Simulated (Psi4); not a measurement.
# C4H− (SMILES [C-]#CC#C): BP86/aug-cc-pVDZ (sweep point 1)

What is the energy change on altering one bond length of C4H− at BP86/aug-cc-pVDZ (sweep point 1)? Input form: a Python script.

The calculation is run with Psi4 1.11.

## Step 1: The structure to begin with

The species is C4H− (5 atoms), meant as a singlet with charge -1. SMILES: `[C-]#CC#C`. The shape is that of a GFN2-xTB optimisation.

Bond lengths: C1–C2 1.246 Å, C2–C3 1.362 Å, C3–C4 1.216 Å, C4–H5 1.056 Å. Angles: C1–C2–C3 179.7°, C2–C3–C4 179.1°, C3–C4–H5 178.4°.

## Step 2: The energy at BP86/aug-cc-pVDZ (sweep point 1)

Input file c4h.py:

```python
import psi4

psi4.set_memory(1600000000)
psi4.set_num_threads(1)
psi4.set_output_file('psi4.out', False)

m = psi4.geometry("""
-1 1
C      1.06671260    -3.82257580     2.60385363
C      0.54066954    -1.92190816     1.31713911
C     -0.03140725     0.14809784    -0.10100586
C     -0.57294606     2.00021841    -1.35032270
H     -1.00302883     3.59618661    -2.46964528
units au
symmetry c1
""")

psi4.set_options({
    'basis': 'aug-cc-pVDZ',
    'puream': True,
    'scf_type': 'pk',
    'dft_radial_points': 99,
    'dft_spherical_points': 590,
})

energy_value = psi4.energy('BP86')
print('E =', round(energy_value, 9))
```

On the command line:

```sh
$ python c4h.py
```

psi4.out (excerpt; [...] marks lines left out):

```text
[...]
  Running in c1 symmetry.
[...]
  Nuclear repulsion =   70.538694074236517
[...]
  Multiplicity = 1
[...]
  Nalpha       = 13
  Nbeta        = 13
[...]
    Number of basis functions: 101
[...]
   @RKS iter   1:  -152.38410167936925   -3.32474e-01   8.37690e-03 ADIIS/DIIS
[...]
   @RKS iter  11:  -152.91128825558337   -9.10938e-08   8.85853e-07 DIIS
[...]
    Orbital Energies [Eh]
    ---------------------
    Doubly Occupied:
       1A     -9.765122     2A     -9.739327     3A     -9.698275
       4A     -9.695375     5A     -0.534626     6A     -0.459925
       7A     -0.360852     8A     -0.295171     9A     -0.123295
      10A     -0.123293    11A     -0.023901    12A     -0.022135
      13A     -0.022127
[...]
  @RKS Final Energy:  -152.91128825558337
   => Energetics <=
    Nuclear Repulsion Energy =             70.5386940742365169
    One-Electron Energy =                -349.2883486276563190
    Two-Electron Energy =                 147.9407986788941685
    DFT Exchange-Correlation Energy =     -22.1024323810577243
    Empirical Dispersion Energy =           0.0000000000000000
    VV10 Nonlocal Energy =                  0.0000000000000000
    Total Energy =                       -152.9112882555833721
[...]
 Multipole Moments:
 ------------------------------------------------------------------------------------
     Multipole            Electronic (a.u.)      Nuclear  (a.u.)        Total (a.u.)
 ------------------------------------------------------------------------------------
 L = 1.  Multiply by 2.5417464519 to convert [e a0] to [Debye]
 Dipole X            :          0.1119829           -0.6091967           -0.4972137
 Dipole Y            :         -0.3771521            2.1841671            1.8070150
 Dipole Z            :          0.2611153           -1.4999588           -1.2388435
 Magnitude           :                                                    2.2466103
[...]
```

On the terminal:

```text
E = -152.911288256
```

It took 11 s on 1 thread of Intel Xeon 6975P-C (Granite Rapids), shared host; peak memory 0.69 GiB.

## Step 3: The distorted shape at the same level

Input file run.py:

```python
import psi4

psi4.set_memory('1600 MB')
psi4.set_num_threads(1)
psi4.core.set_output_file('psi4.out', False)

mol = psi4.geometry("""
-1 1
C      1.17503926    -4.19306605     2.85376046
C      0.64899620    -2.29239842     1.56704594
C      0.07691941    -0.22239242     0.14890097
C     -0.57294606     2.00021841    -1.35032270
H     -1.00302883     3.59618661    -2.46964528
units au
symmetry c1
""")

psi4.set_options({
    'basis': 'aug-cc-pVDZ',
    'puream': True,
    'scf_type': 'pk',
    'dft_radial_points': 99,
    'dft_spherical_points': 590,
})

e_tot, wfn = psi4.energy('bp86', return_wfn=True)
print(f'bp86 energy: {e_tot:.10f} Eh')
for k, v in sorted(psi4.core.scalar_variables().items()):
    print(f'{k:45s} {v:18.10f}')
```

On the command line:

```sh
$ python run.py
```

psi4.out (excerpt; [...] marks lines left out):

```text
[...]
  Running in c1 symmetry.
[...]
  Nuclear repulsion =   66.772235110434991
[...]
  Multiplicity = 1
[...]
  Nalpha       = 13
  Nbeta        = 13
[...]
    Number of basis functions: 101
[...]
   @RKS iter   1:  -152.35588772857417   -4.79762e-01   8.13993e-03 ADIIS/DIIS
[...]
   @RKS iter  12:  -152.86308745594505   -3.99830e-07   9.96990e-07 DIIS
[...]
    Orbital Energies [Eh]
    ---------------------
    Doubly Occupied:
       1A     -9.813451     2A     -9.782128     3A     -9.720867
       4A     -9.716195     5A     -0.523059     6A     -0.451335
       7A     -0.381196     8A     -0.282211     9A     -0.114495
      10A     -0.114492    11A     -0.040939    12A     -0.024541
      13A     -0.024520
[...]
  @RKS Final Energy:  -152.86308745594505
   => Energetics <=
    Nuclear Repulsion Energy =             66.7722351104349912
    One-Electron Energy =                -341.5278595776230190
    Two-Electron Energy =                 143.8155685475896348
    DFT Exchange-Correlation Energy =     -21.9230315363466737
    Empirical Dispersion Energy =           0.0000000000000000
    VV10 Nonlocal Energy =                  0.0000000000000000
    Total Energy =                       -152.8630874559450490
[...]
 Multipole Moments:
 ------------------------------------------------------------------------------------
     Multipole            Electronic (a.u.)      Nuclear  (a.u.)        Total (a.u.)
 ------------------------------------------------------------------------------------
 L = 1.  Multiply by 2.5417464519 to convert [e a0] to [Debye]
 Dipole X            :          0.2726543           -0.6486724           -0.3760181
 Dipole Y            :         -0.9430181            2.3191790            1.3761609
 Dipole Z            :          0.6451803           -1.5910284           -0.9458481
 Magnitude           :                                                    1.7116767
[...]
```

Standard output:

```text
bp86 energy: -152.8630874559 Eh
CURRENT ENERGY                                   -152.8630874559
CURRENT REFERENCE ENERGY                         -152.8630874559
DD SOLVATION ENERGY                                 0.0000000000
DFT FUNCTIONAL TOTAL ENERGY                      -152.8630874559
DFT TOTAL ENERGY                                 -152.8630874559
DFT VV10 ENERGY                                     0.0000000000
DFT XC ENERGY                                     -21.9230315363
GRID ELECTRONS ALPHA                               13.0000000639
GRID ELECTRONS BETA                                13.0000000639
GRID ELECTRONS TOTAL                               26.0000001278
NUCLEAR REPULSION ENERGY                           66.7722351104
ONE-ELECTRON ENERGY                              -341.5278595776
PCM POLARIZATION ENERGY                             0.0000000000
PE ENERGY                                           0.0000000000
SCF ITERATION ENERGY                             -152.8630874559
SCF ITERATIONS                                     12.0000000000
SCF TOTAL ENERGY                                 -152.8630874559
TWO-ELECTRON ENERGY                               143.8155685476
XC GRID RADIAL POINTS                              99.0000000000
XC GRID SPHERICAL POINTS                          590.0000000000
XC GRID TOTAL POINTS                           283900.0000000000
```

Run time: 12 s. Hardware: 1 thread of Intel Xeon 6975P-C (Granite Rapids), shared host; peak memory 0.69 GiB.

## Step 4: Outcome

At BP86/aug-cc-pVDZ (sweep point 1):

```
                                                              quantity          value
                                             first shape: total energy  -152.91129 Eh
                                              first shape: HOMO energy       -0.60 eV
                                              first shape: LUMO energy        2.68 eV
    first shape: HOMO–LUMO gap (to an unbound level, set by the basis)        3.28 eV
                                         distorted shape: total energy  -152.86309 Eh
                                          distorted shape: HOMO energy       -0.67 eV
                                          distorted shape: LUMO energy        2.56 eV
distorted shape: HOMO–LUMO gap (to an unbound level, set by the basis)        3.23 eV
     energy change with the C3–C4 bond stretched from 1.216 to 1.460 Å       1.312 eV
```

With the C3–C4 bond stretched from 1.216 to 1.460 Å the energy rises by 1.31 eV (127 kJ/mol). The first shape isn't relaxed at this level, so the change isn't measured from a minimum.
